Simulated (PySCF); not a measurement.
Species: C5H7N.
Numbering: `[H]/[N:2]=[CH:3]/[C@:4]12[CH2:5][C@H:6]1[CH2:7]2` (hydrogens: H1 on N2; H8 on C3; H9, H10 on C5; H11 on C6; H12, H13 on C7)

The same species was optimised twice, with GFN2-xTB and with PBE0-D3(BJ)/def2-SVP (PySCF), and the same property calculations (PySCF, gas phase) were run on both structures.

```csv
coordinate,GFN2-xTB,PBE0-D3(BJ)/def2-SVP,change
C3–C4 (Å),1.434,1.457,+0.023
C4–C6 (Å),1.514,1.499,-0.015
C4–C7 (Å),1.504,1.491,-0.013
N2=C3 (Å),1.264,1.272,+0.008
C4–C5 (Å),1.503,1.497,-0.006
C5–C6 (Å),1.488,1.486,-0.002
C6–C7 (Å),1.488,1.489,+0.001
C3–C4–C6 (°),132.9,128.0,-4.9
C3–C4–C7 (°),131.4,128.7,-2.7
C5–C4–C7 (°),96.2,98.6,+2.4
C5–C6–C7 (°),97.5,99.1,+1.6
C3–C4–C5 (°),131.6,130.2,-1.4
N2–C3–C4 (°),120.9,121.9,+1.0
C6–C4–C7 (°),59.1,59.7,+0.6
C4–C5–C6 (°),60.8,60.4,-0.4
N2–C3–C4–C5 (°),176,176,0
```

Rotational constants: A = 8262, B = 2983, C = 2493 MHz (GFN2-xTB) against A = 8189, B = 2992, C = 2496 MHz (PBE0-D3(BJ)/def2-SVP). Point groups within 0.08 Å: C1 and C1.

On the GFN2-xTB structure: lowest singlet, TDDFT (eV) 5.02 [B3LYP/def2-SVPD]; lowest triplet, Tamm–Dancoff (eV) 4.11 [B3LYP/def2-SVPD]; isotropic polarisability (au) 65.7 [B3LYP/def2-SVPD]; HOMO (eV) -6.77 [B3LYP/def2-SVPD]; LUMO (eV) -0.67 [B3LYP/def2-SVPD]; dipole (D) 1.99 [B3LYP/def2-SVPD]; HOMO (eV) -6.91 [PBE0/pcSseg-1]; LUMO (eV) -0.26 [PBE0/pcSseg-1]; dipole (D) 1.98 [PBE0/pcSseg-1]; GIAO shielding of N2 (ppm) -84.1 [PBE0/pcSseg-1]; GIAO shielding of C3 (ppm) 14.4 [PBE0/pcSseg-1]; GIAO shielding of C4 (ppm) 170.0 [PBE0/pcSseg-1]; GIAO shielding of C5/C7 (mean) (ppm) 151.9 [PBE0/pcSseg-1]; GIAO shielding of C6 (ppm) 165.8 [PBE0/pcSseg-1].

Question: What do these properties become on the PBE0-D3(BJ)/def2-SVP structure?

Answer: 
| property | level | on GFN2-xTB | on PBE0-D3(BJ)/def2-SVP | change |
| --- | --- | --- | --- | --- |
| lowest singlet, TDDFT (eV) | B3LYP/def2-SVPD | 5.02 | 5.24 | +0.22 |
| lowest triplet, Tamm–Dancoff (eV) | B3LYP/def2-SVPD | 4.11 | 4.21 | +0.10 |
| isotropic polarisability (au) | B3LYP/def2-SVPD | 65.7 | 66.0 | +0.3 |
| HOMO (eV) | B3LYP/def2-SVPD | -6.77 | -6.84 | -0.07 |
| LUMO (eV) | B3LYP/def2-SVPD | -0.67 | -0.64 | +0.03 |
| dipole (D) | B3LYP/def2-SVPD | 1.99 | 2.16 | +0.17 |
| energy, GFN2-xTB geometry as zero (kcal/mol) | B3LYP/def2-SVPD | 0.0 | -1.6 | -1.6 |
| HOMO (eV) | PBE0/pcSseg-1 | -6.91 | -6.97 | -0.06 |
| LUMO (eV) | PBE0/pcSseg-1 | -0.26 | -0.23 | +0.03 |
| dipole (D) | PBE0/pcSseg-1 | 1.98 | 2.17 | +0.19 |
| energy, GFN2-xTB geometry as zero (kcal/mol) | PBE0/pcSseg-1 | 0.0 | -1.4 | -1.4 |
| GIAO shielding of N2 (ppm) | PBE0/pcSseg-1 | -84.1 | -80.5 | +3.6 |
| GIAO shielding of C3 (ppm) | PBE0/pcSseg-1 | 14.4 | 8.3 | -6.1 |
| GIAO shielding of C4 (ppm) | PBE0/pcSseg-1 | 170.0 | 167.7 | -2.3 |
| GIAO shielding of C5/C7 (mean) (ppm) | PBE0/pcSseg-1 | 151.9 | 149.9 | -2.0 |
| GIAO shielding of C6 (ppm) | PBE0/pcSseg-1 | 165.8 | 168.4 | +2.6 |

The heavy atoms differ by 0.029 Å rms after alignment. Among bonds between heavy atoms C3–C4 changes most (+0.023 Å). Changes are differences of the printed values. Neither structure is proved a minimum here.

Conformer computed: `[H]/[N:2]=[CH:3]/[C@:4]12[CH2:5][C@H:6]1[CH2:7]2`: N2–C3–C4–C5 176°.

Wall times with 13 atoms in the input: PBE0/pcSseg-1 NMR shielding (2 runs), 12 to 13 s each; PBE0-D3(BJ)/def2-SVP geometry optimisation, 41 s; TDDFT B3LYP/def2-SVPD (2 runs), 18 to 79 s each. They ran on one thread (processor not recorded). This isn't a like-for-like benchmark.
